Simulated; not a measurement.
# Molecular dynamics of C$_{3}$H$_{4}$

Input:

```yaml
crystal:
  periodic: [false, false, false]
  atoms:
    - { symbol: C, position_ang: [-1.364956, -0.692619, -0.813201] }
    - { symbol: C, position_ang: [-0.396053, -0.210857, -0.243957] }
    - { symbol: C, position_ang: [0.767941, 0.36767, 0.439411] }
    - { symbol: H, position_ang: [-2.21326, -1.11435, -1.311844] }
    - { symbol: H, position_ang: [1.288836, 1.10307, -0.199645] }
    - { symbol: H, position_ang: [0.474997, 0.888032, 1.368897] }
    - { symbol: H, position_ang: [1.503695, -0.409145, 0.714639] }
basis:
  gaussian: { orbitals: "6-31G" }
hamiltonian:
  xc: blyp
md:
  timestep: 0.5
  n_steps: 100
  ensemble: nvt_langevin
  temperature: 100.0
  initial_velocities: maxwell_boltzmann
  seed: 745073
  friction: 0.01
scf:
  lower_state_search: "off"
```

Run as:

```bash
$ dft run input.yaml --threads 1 --pin off --max-ram 2048MiB --backend cpu --events-out ev --progress --plain --runs-dir out
```

It starts from a relaxed structure.

Output, in part (one step line in 2, the closing report, with atoms numbered from 0):

```
md step     0: t =     0.00 fs  T =    85.7 K  F+E_penalty+E_count = -3172.04332591 eV  E_kin = 0.077556 eV  (12 SCF iters)
md step     2: t =     1.00 fs  T =    69.9 K  F+E_penalty+E_count = -3172.02702127 eV  E_kin = 0.063279 eV  (18 SCF iters)
md step     4: t =     2.00 fs  T =    43.4 K  F+E_penalty+E_count = -3171.99616924 eV  E_kin = 0.039249 eV  (18 SCF iters)
md step     6: t =     3.00 fs  T =    35.1 K  F+E_penalty+E_count = -3171.98538603 eV  E_kin = 0.031716 eV  (13 SCF iters)
md step     8: t =     4.00 fs  T =    53.5 K  F+E_penalty+E_count = -3171.99957674 eV  E_kin = 0.048391 eV  (18 SCF iters)
md step    10: t =     5.00 fs  T =    63.9 K  F+E_penalty+E_count = -3172.01424510 eV  E_kin = 0.057863 eV  (18 SCF iters)
md step    12: t =     6.00 fs  T =    56.2 K  F+E_penalty+E_count = -3172.00723913 eV  E_kin = 0.050865 eV  (18 SCF iters)
md step    14: t =     7.00 fs  T =    41.1 K  F+E_penalty+E_count = -3171.98813065 eV  E_kin = 0.037187 eV  (18 SCF iters)
md step    16: t =     8.00 fs  T =    45.0 K  F+E_penalty+E_count = -3171.98653434 eV  E_kin = 0.040733 eV  (13 SCF iters)
md step    18: t =     9.00 fs  T =    62.4 K  F+E_penalty+E_count = -3172.00295190 eV  E_kin = 0.056418 eV  (18 SCF iters)
md step    20: t =    10.00 fs  T =    82.7 K  F+E_penalty+E_count = -3172.01916360 eV  E_kin = 0.074863 eV  (18 SCF iters)
md step    22: t =    11.00 fs  T =    85.3 K  F+E_penalty+E_count = -3172.01738986 eV  E_kin = 0.077176 eV  (18 SCF iters)
md step    24: t =    12.00 fs  T =    60.6 K  F+E_penalty+E_count = -3172.00268793 eV  E_kin = 0.054862 eV  (18 SCF iters)
md step    26: t =    13.00 fs  T =    48.9 K  F+E_penalty+E_count = -3171.99481110 eV  E_kin = 0.044211 eV  (17 SCF iters)
md step    28: t =    14.00 fs  T =    58.9 K  F+E_penalty+E_count = -3171.99882990 eV  E_kin = 0.053319 eV  (18 SCF iters)
md step    30: t =    15.00 fs  T =    64.2 K  F+E_penalty+E_count = -3172.00120793 eV  E_kin = 0.058129 eV  (19 SCF iters)
md step    32: t =    16.00 fs  T =    50.7 K  F+E_penalty+E_count = -3171.99413874 eV  E_kin = 0.045887 eV  (18 SCF iters)
md step    34: t =    17.00 fs  T =    49.7 K  F+E_penalty+E_count = -3171.99106152 eV  E_kin = 0.044937 eV  (18 SCF iters)
md step    36: t =    18.00 fs  T =    58.4 K  F+E_penalty+E_count = -3171.99748321 eV  E_kin = 0.052855 eV  (18 SCF iters)
md step    38: t =    19.00 fs  T =    72.3 K  F+E_penalty+E_count = -3172.00442713 eV  E_kin = 0.065452 eV  (18 SCF iters)
md step    40: t =    20.00 fs  T =    62.4 K  F+E_penalty+E_count = -3171.99948284 eV  E_kin = 0.056472 eV  (18 SCF iters)
md step    42: t =    21.00 fs  T =    57.4 K  F+E_penalty+E_count = -3171.99745809 eV  E_kin = 0.051978 eV  (17 SCF iters)
md step    44: t =    22.00 fs  T =    77.5 K  F+E_penalty+E_count = -3172.00732268 eV  E_kin = 0.070156 eV  (18 SCF iters)
md step    46: t =    23.00 fs  T =   101.8 K  F+E_penalty+E_count = -3172.01579663 eV  E_kin = 0.092152 eV  (18 SCF iters)
md step    48: t =    24.00 fs  T =    86.7 K  F+E_penalty+E_count = -3172.00396966 eV  E_kin = 0.078460 eV  (18 SCF iters)
md step    50: t =    25.00 fs  T =    60.5 K  F+E_penalty+E_count = -3171.97568856 eV  E_kin = 0.054786 eV  (18 SCF iters)
md step    52: t =    26.00 fs  T =    40.9 K  F+E_penalty+E_count = -3171.95980704 eV  E_kin = 0.037001 eV  (13 SCF iters)
md step    54: t =    27.00 fs  T =    61.3 K  F+E_penalty+E_count = -3171.97394096 eV  E_kin = 0.055479 eV  (18 SCF iters)
md step    56: t =    28.00 fs  T =    98.0 K  F+E_penalty+E_count = -3171.99911102 eV  E_kin = 0.088643 eV  (18 SCF iters)
md step    58: t =    29.00 fs  T =    94.9 K  F+E_penalty+E_count = -3171.99737008 eV  E_kin = 0.085865 eV  (18 SCF iters)
md step    60: t =    30.00 fs  T =    70.5 K  F+E_penalty+E_count = -3171.96982631 eV  E_kin = 0.063804 eV  (18 SCF iters)
md step    62: t =    31.00 fs  T =    54.2 K  F+E_penalty+E_count = -3171.95522554 eV  E_kin = 0.049072 eV  (13 SCF iters)
md step    64: t =    32.00 fs  T =    86.2 K  F+E_penalty+E_count = -3171.98066450 eV  E_kin = 0.077963 eV  (17 SCF iters)
md step    66: t =    33.00 fs  T =   122.8 K  F+E_penalty+E_count = -3172.01083519 eV  E_kin = 0.111153 eV  (19 SCF iters)
md step    68: t =    34.00 fs  T =   113.4 K  F+E_penalty+E_count = -3172.00768666 eV  E_kin = 0.102635 eV  (19 SCF iters)
md step    70: t =    35.00 fs  T =    87.9 K  F+E_penalty+E_count = -3171.97764847 eV  E_kin = 0.079520 eV  (18 SCF iters)
md step    72: t =    36.00 fs  T =    74.2 K  F+E_penalty+E_count = -3171.96267888 eV  E_kin = 0.067138 eV  (19 SCF iters)
md step    74: t =    37.00 fs  T =    80.9 K  F+E_penalty+E_count = -3171.97291606 eV  E_kin = 0.073239 eV  (19 SCF iters)
md step    76: t =    38.00 fs  T =    79.2 K  F+E_penalty+E_count = -3171.98034927 eV  E_kin = 0.071660 eV  (18 SCF iters)
md step    78: t =    39.00 fs  T =    77.5 K  F+E_penalty+E_count = -3171.97534576 eV  E_kin = 0.070107 eV  (18 SCF iters)
md step    80: t =    40.00 fs  T =    62.7 K  F+E_penalty+E_count = -3171.96774733 eV  E_kin = 0.056766 eV  (17 SCF iters)
md step    82: t =    41.00 fs  T =    61.7 K  F+E_penalty+E_count = -3171.96671356 eV  E_kin = 0.055804 eV  (18 SCF iters)
md step    84: t =    42.00 fs  T =    67.6 K  F+E_penalty+E_count = -3171.97204452 eV  E_kin = 0.061167 eV  (18 SCF iters)
md step    86: t =    43.00 fs  T =    77.5 K  F+E_penalty+E_count = -3171.98017994 eV  E_kin = 0.070105 eV  (18 SCF iters)
md step    88: t =    44.00 fs  T =    82.9 K  F+E_penalty+E_count = -3171.98573323 eV  E_kin = 0.075010 eV  (18 SCF iters)
md step    90: t =    45.00 fs  T =    81.4 K  F+E_penalty+E_count = -3171.98868239 eV  E_kin = 0.073694 eV  (18 SCF iters)
md step    92: t =    46.00 fs  T =    92.8 K  F+E_penalty+E_count = -3171.99196225 eV  E_kin = 0.083946 eV  (18 SCF iters)
md step    94: t =    47.00 fs  T =    90.1 K  F+E_penalty+E_count = -3171.98708958 eV  E_kin = 0.081563 eV  (18 SCF iters)
md step    96: t =    48.00 fs  T =    73.3 K  F+E_penalty+E_count = -3171.97090890 eV  E_kin = 0.066294 eV  (18 SCF iters)
md step    98: t =    49.00 fs  T =    59.0 K  F+E_penalty+E_count = -3171.95537830 eV  E_kin = 0.053406 eV  (18 SCF iters)
md step   100: t =    50.00 fs  T =    65.5 K  F+E_penalty+E_count = -3171.95502447 eV  E_kin = 0.059224 eV  (18 SCF iters)
Total energy: -3171.95524890 eV, -116.5672053686 hartree
Atom 0 at    -1.313009    -0.718295    -0.812343 Å, force    -0.636600    -0.398870    -0.461825 eV/Å
Atom 1 at    -0.380236    -0.239962    -0.174681 Å, force     0.467893     0.233756    -0.131484 eV/Å
Atom 2 at     0.722258     0.430528     0.568374 Å, force    -0.268506     0.500679     0.191227 eV/Å
Atom 3 at    -2.143253    -1.160334    -1.395124 Å, force     0.937351     0.480088     0.696441 eV/Å
Atom 4 at     1.389067     1.084749    -0.057636 Å, force    -0.700669    -0.227159     0.039306 eV/Å
Atom 5 at     0.255798     1.080101     1.369432 Å, force     0.565724    -0.409451    -0.449946 eV/Å
Atom 6 at     1.440639    -0.264396     1.044146 Å, force    -0.365192    -0.179043     0.116281 eV/Å
Dipole moment:     0.108169     0.072071     0.069167 e Å
```

All steps were run. The mean temperature of the second half is 23 % below the set value. A run of 0.05 ps of so small a system gives no equilibrium averages. Limits of this set-up: no polarisation functions.

The same pairs are bonded in the first frame and the last. Pairs count as bonded within 1.25 times the sum of covalent radii (0.12 Å more for H–H).

Last frame:

```xyz
7
Properties=species:S:1:pos:R:3
C -1.313 -0.718 -0.812
C -0.380 -0.240 -0.175
C 0.722 0.430 0.568
H -2.143 -1.160 -1.395
H 1.389 1.085 -0.058
H 0.256 1.080 1.369
H 1.441 -0.264 1.044
```

The run took 58 s on 1 CPU thread of a shared host.
